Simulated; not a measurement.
Relaxation of CH3 (intended: SMILES [CH3]; all coordinates scaled by 1.25). Method: frozen-core CCSD(T)/def2-TZVP, unrestricted.

Input:
```yaml
crystal:
  periodic: [false, false, false]
  atoms:
    - { symbol: C, position_ang: [0.0005, 0.0, -0.0045] }
    - { symbol: H, position_ang: [1.3059, -0.2712, 0.0124] }
    - { symbol: H, position_ang: [-0.8867, -0.9951, -0.0124] }
    - { symbol: H, position_ang: [-0.4197, 1.2664, 0.0045] }
basis:
  gaussian: { orbitals: def2-TZVP }
correlation:
  method: ccsd_t
scf:
  omitted_lower_state_checks: [cluster_reference, increment]
magnetization:
  spin_polarized: true
  initial_magnetization: 1
relax:
  f_tol: 0.004
  max_steps: 150
  escape_saddle: false
```

Output:

```
[...]
cycle   5  -4.67470094 eV  change   -1.5e-4 eV  update   5.8e-4  0.02 s
cycle   6  -4.67484396 eV  change   -1.4e-4 eV  update   1.5e-4  0.02 s
cycle   7  -4.67485057 eV  change   -6.6e-6 eV  update   4.1e-5  0.02 s
cycle   8  -4.67484652 eV  change    4.1e-6 eV  update   1.1e-5  0.02 s
cycle   9  -4.67484756 eV  change   -1.0e-6 eV  update   3.3e-6  0.02 s
perturbative tasks: 0 of 3640
perturbative tasks: 182 of 3640
perturbative tasks: 364 of 3640
perturbative tasks: 546 of 3640
perturbative tasks: 728 of 3640
perturbative tasks: 910 of 3640
perturbative tasks: 1092 of 3640
perturbative tasks: 1274 of 3640
perturbative tasks: 1456 of 3640
perturbative tasks: 1638 of 3640
perturbative tasks: 1820 of 3640
perturbative tasks: 2002 of 3640
perturbative tasks: 2184 of 3640
perturbative tasks: 2366 of 3640
perturbative tasks: 2548 of 3640
perturbative tasks: 2730 of 3640
perturbative tasks: 2912 of 3640
perturbative tasks: 3094 of 3640
perturbative tasks: 3276 of 3640
perturbative tasks: 3458 of 3640
perturbative correction -0.11825148 eV, -0.0043456616 hartree
the calculation of the forces begins
relax step   4: F+E_penalty+E_count = -1081.73987001 eV  Δ(F+E_penalty+E_count) = -5.115e-2 eV  max|allowed force component| = 2.894e-1 eV/Å  Δτ_max = 0.0809 Å  (29 SCF iters, accepted)
these checks for a lower state are left out or cut short: starts, cluster_reference, orbital_swaps, neighbouring_geometries, increment
integrals: 0.02 GiB planned
391 factors; integrals over basis functions are off by at most 3.5e-4 eV
mean field: 0.07 GiB planned
mean field -1076.96199762 eV, -39.5776234214 hartree, gradient 1.8e-6 eV, S^2 0.761811; 0 other end points of the search recorded, 0 dependent functions left out
1 core orbitals not correlated
reference -1076.96199762 eV, -39.5776234214 hartree; 4, 3 occupied and 44, 45 virtual orbitals, 391 factors
densities: 0.15 GiB planned
second order -4.08059047 eV of doubles, -0.00000000 eV of singles
coupled cluster: 0.12 GiB planned
cycle   1  -4.51860236 eV  change   -4.4e-1 eV  update   4.0e-2  0.02 s
cycle   2  -4.65860973 eV  change   -1.4e-1 eV  update   1.4e-2  0.02 s
cycle   3  -4.67229322 eV  change   -1.4e-2 eV  update   4.7e-3  0.02 s
cycle   4  -4.67282430 eV  change   -5.3e-4 eV  update   1.8e-3  0.02 s
cycle   5  -4.67296277 eV  change   -1.4e-4 eV  update   5.5e-4  0.02 s
cycle   6  -4.67310186 eV  change   -1.4e-4 eV  update   1.3e-4  0.02 s
cycle   7  -4.67310912 eV  change   -7.3e-6 eV  update   3.6e-5  0.02 s
cycle   8  -4.67310610 eV  change    3.0e-6 eV  update   9.3e-6  0.02 s
cycle   9  -4.67310696 eV  change   -8.6e-7 eV  update   2.3e-6  0.02 s
perturbative tasks: 0 of 3640
perturbative tasks: 182 of 3640
perturbative tasks: 364 of 3640
perturbative tasks: 546 of 3640
perturbative tasks: 728 of 3640
perturbative tasks: 910 of 3640
perturbative tasks: 1092 of 3640
perturbative tasks: 1274 of 3640
perturbative tasks: 1456 of 3640
perturbative tasks: 1638 of 3640
perturbative tasks: 1820 of 3640
perturbative tasks: 2002 of 3640
perturbative tasks: 2184 of 3640
perturbative tasks: 2366 of 3640
perturbative tasks: 2548 of 3640
perturbative tasks: 2730 of 3640
perturbative tasks: 2912 of 3640
perturbative tasks: 3094 of 3640
perturbative tasks: 3276 of 3640
perturbative tasks: 3458 of 3640
perturbative correction -0.11757265 eV, -0.0043207153 hartree
the calculation of the forces begins
relax step   5: F+E_penalty+E_count = -1081.75267723 eV  Δ(F+E_penalty+E_count) = -1.281e-2 eV  max|allowed force component| = 1.056e-2 eV/Å  Δτ_max = 0.0695 Å  (28 SCF iters, accepted)
these checks for a lower state are left out or cut short: starts, cluster_reference, orbital_swaps, neighbouring_geometries, increment
integrals: 0.02 GiB planned
391 factors; integrals over basis functions are off by at most 3.5e-4 eV
mean field: 0.07 GiB planned
mean field -1076.96215401 eV, -39.5776291688 hartree, gradient 7.2e-6 eV, S^2 0.761807; 0 other end points of the search recorded, 0 dependent functions left out
1 core orbitals not correlated
reference -1076.96215401 eV, -39.5776291688 hartree; 4, 3 occupied and 44, 45 virtual orbitals, 391 factors
densities: 0.15 GiB planned
second order -4.08052517 eV of doubles, -0.00000000 eV of singles
coupled cluster: 0.12 GiB planned
cycle   1  -4.51852847 eV  change   -4.4e-1 eV  update   4.0e-2  0.03 s
cycle   2  -4.65850651 eV  change   -1.4e-1 eV  update   1.4e-2  0.03 s
cycle   3  -4.67218140 eV  change   -1.4e-2 eV  update   4.7e-3  0.03 s
cycle   4  -4.67271186 eV  change   -5.3e-4 eV  update   1.8e-3  0.03 s
cycle   5  -4.67284976 eV  change   -1.4e-4 eV  update   5.5e-4  0.03 s
cycle   6  -4.67298898 eV  change   -1.4e-4 eV  update   1.3e-4  0.03 s
cycle   7  -4.67299614 eV  change   -7.2e-6 eV  update   3.6e-5  0.03 s
cycle   8  -4.67299312 eV  change    3.0e-6 eV  update   9.3e-6  0.03 s
cycle   9  -4.67299387 eV  change   -7.4e-7 eV  update   2.3e-6  0.03 s
perturbative tasks: 0 of 3640
perturbative tasks: 182 of 3640
perturbative tasks: 364 of 3640
perturbative tasks: 546 of 3640
perturbative tasks: 728 of 3640
perturbative tasks: 910 of 3640
perturbative tasks: 1092 of 3640
perturbative tasks: 1274 of 3640
perturbative tasks: 1456 of 3640
perturbative tasks: 1638 of 3640
perturbative tasks: 1820 of 3640
perturbative tasks: 2002 of 3640
perturbative tasks: 2184 of 3640
perturbative tasks: 2366 of 3640
perturbative tasks: 2548 of 3640
perturbative tasks: 2730 of 3640
perturbative tasks: 2912 of 3640
perturbative tasks: 3094 of 3640
perturbative tasks: 3276 of 3640
perturbative tasks: 3458 of 3640
perturbative correction -0.11755506 eV, -0.0043200687 hartree
the calculation of the forces begins
relax step   6: F+E_penalty+E_count = -1081.75270294 eV  Δ(F+E_penalty+E_count) = -2.571e-5 eV  max|allowed force component| = 3.042e-4 eV/Å  Δτ_max = 0.0035 Å  (25 SCF iters, accepted)
these checks for a lower state are left out or cut short: cluster_reference, increment
integrals: 0.02 GiB planned
391 factors; integrals over basis functions are off by at most 3.5e-4 eV
mean field: 0.07 GiB planned
mean field evaluation 64: about -1076.9618 eV, gradient 1.3e-1 eV
mean field -1076.96215401 eV, -39.5776291688 hartree, gradient 7.2e-6 eV, S^2 0.761807; 1 other end points of the search recorded, 0 dependent functions left out
1 core orbitals not correlated
reference -1076.96215401 eV, -39.5776291688 hartree; 4, 3 occupied and 44, 45 virtual orbitals, 391 factors
densities: 0.15 GiB planned
second order -4.08052517 eV of doubles, -0.00000000 eV of singles
coupled cluster: 0.12 GiB planned
cycle   1  -4.51852847 eV  change   -4.4e-1 eV  update   4.0e-2  0.03 s
cycle   2  -4.65850650 eV  change   -1.4e-1 eV  update   1.4e-2  0.03 s
cycle   3  -4.67218141 eV  change   -1.4e-2 eV  update   4.7e-3  0.03 s
cycle   4  -4.67271187 eV  change   -5.3e-4 eV  update   1.8e-3  0.03 s
cycle   5  -4.67284977 eV  change   -1.4e-4 eV  update   5.5e-4  0.03 s
cycle   6  -4.67298895 eV  change   -1.4e-4 eV  update   1.3e-4  0.03 s
cycle   7  -4.67299616 eV  change   -7.2e-6 eV  update   3.6e-5  0.03 s
cycle   8  -4.67299313 eV  change    3.0e-6 eV  update   9.3e-6  0.03 s
cycle   9  -4.67299386 eV  change   -7.3e-7 eV  update   2.3e-6  0.03 s
perturbative tasks: 0 of 3640
perturbative tasks: 182 of 3640
perturbative tasks: 364 of 3640
perturbative tasks: 546 of 3640
perturbative tasks: 728 of 3640
perturbative tasks: 910 of 3640
perturbative tasks: 1092 of 3640
perturbative tasks: 1274 of 3640
perturbative tasks: 1456 of 3640
perturbative tasks: 1638 of 3640
perturbative tasks: 1820 of 3640
perturbative tasks: 2002 of 3640
perturbative tasks: 2184 of 3640
perturbative tasks: 2366 of 3640
perturbative tasks: 2548 of 3640
perturbative tasks: 2730 of 3640
perturbative tasks: 2912 of 3640
perturbative tasks: 3094 of 3640
perturbative tasks: 3276 of 3640
perturbative tasks: 3458 of 3640
perturbative correction -0.11755506 eV, -0.0043200687 hartree
the calculation of the forces begins
Total energy: -1081.75270293 eV, -39.7536785945 hartree
Atom 0 at     0.000001     0.000025    -0.000103 Å, force     0.000008     0.000010     0.000304 eV/Å
Atom 1 at     1.058416    -0.219191     0.008874 Å, force     0.000272    -0.000066    -0.000099 eV/Å
Atom 2 at    -0.719002    -0.807001    -0.011243 Å, force    -0.000184    -0.000208    -0.000104 eV/Å
Atom 3 at    -0.339414     1.026266     0.002472 Å, force    -0.000096     0.000263    -0.000101 eV/Å
Dipole moment:    -0.000001    -0.000000     0.000063 e Å
Checks for a lower state left out: cluster_reference, increment
```

Vibrations at the relaxed geometry, end of the output:

```
perturbative tasks: 1456 of 3640
perturbative tasks: 1638 of 3640
perturbative tasks: 1820 of 3640
perturbative tasks: 2002 of 3640
perturbative tasks: 2184 of 3640
perturbative tasks: 2366 of 3640
perturbative tasks: 2548 of 3640
perturbative tasks: 2730 of 3640
perturbative tasks: 2912 of 3640
perturbative tasks: 3094 of 3640
perturbative tasks: 3276 of 3640
perturbative tasks: 3458 of 3640
perturbative correction -0.11755548 eV, -0.0043200840 hartree
the calculation of the forces begins
Total energy: -1081.75270478 eV, -39.7536786622 hartree
Atom 0 at     0.000001     0.000025    -0.000103 Å, force    -0.000004     0.000003     0.000304 eV/Å
Atom 1 at     1.058416    -0.219191     0.008874 Å, force     0.000275    -0.000062    -0.000099 eV/Å
Atom 2 at    -0.719002    -0.807001    -0.011243 Å, force    -0.000182    -0.000213    -0.000104 eV/Å
Atom 3 at    -0.339414     1.026266     0.002472 Å, force    -0.000089     0.000272    -0.000101 eV/Å
Dipole moment:    -0.000001    -0.000000     0.000063 e Å
Vibrations: 498.55 1419.41 1419.43 3114.90 3297.65 3297.66 cm⁻¹, zero-point energy 0.808848 eV
Checks for a lower state left out: cluster_reference, increment
```

Outcome: the intended bonds are there; minimum. <S²> of the reference = 0.76. Bonds are judged by distance (1.2 times the sum of covalent radii, 1.32 for bridging hydrogen, 1.5 where pieces are held stiffly; atoms across a flat four-ring of two O, N, S or halogen bridges, and doubly bridged s-block atoms, are not joined).
